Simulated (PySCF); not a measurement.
H2O, triplet, at the geometry of the source list (a higher spin typed on purpose: for a closed-shell molecule this is an excited state). Base run: HF/6-311G** in PySCF.

The PySCF input:
```python
from pyscf import gto, scf

mol = gto.Mole()
mol.atom = '''
    O     0.00700000    0.37900000   -0.00000000
    H    -0.77590000   -0.17530000   -0.00000000
    H     0.76890000   -0.20370000    0.00000000
'''
mol.basis = '6-311g**'
mol.spin = 2
mol.verbose = 4
mol.build()

mf = scf.UHF(mol)
mf.kernel()
mf.analyze()
```

The base run was repeated with changes; each row names its change, and settings that it needs were set with it.

| change | ΔE vs base (µEh) | fitting functions | dipole (D) |
|---|---|---|---|
| base | 0.0 | - | 0.55 |
| auxbasis = even-tempered beta=3.0 | 112 | 134 | 0.56 |
| exchange = seminumerical (SGX) (with mf = sgx.sgx_fit(mf, auxbasis='def2-universal-jfit'); with mf.with_df.dfj = True) | -256 | 71 | 0.55 |
| auxbasis = autoaux | 83.8 | 186 | 0.55 |
| auxbasis = def2-universal-jfit | 989 | 71 | 0.55 |
| auxbasis = cc-pvqz-jkfit | 11.2 | 208 | 0.55 |
| auxbasis = cc-pvdz-jkfit | 14.4 | 116 | 0.55 |
| auxbasis = cc-pvtz-jkfit | 8.5 | 139 | 0.55 |
| only_dfj = on; auxbasis = def2-universal-jfit | -259 | 71 | 0.55 |
| auxbasis = default (with mf = mf.density_fit()) | 8.5 | 139 | 0.55 |

A fitting set is made for a task (jfit for Coulomb, jkfit for Coulomb and exchange, ri for correlation) and for a family of orbital bases.

Open shells are given as the SCF converged; they aren't shown to be the lowest states, and a large step between rows can be another state.
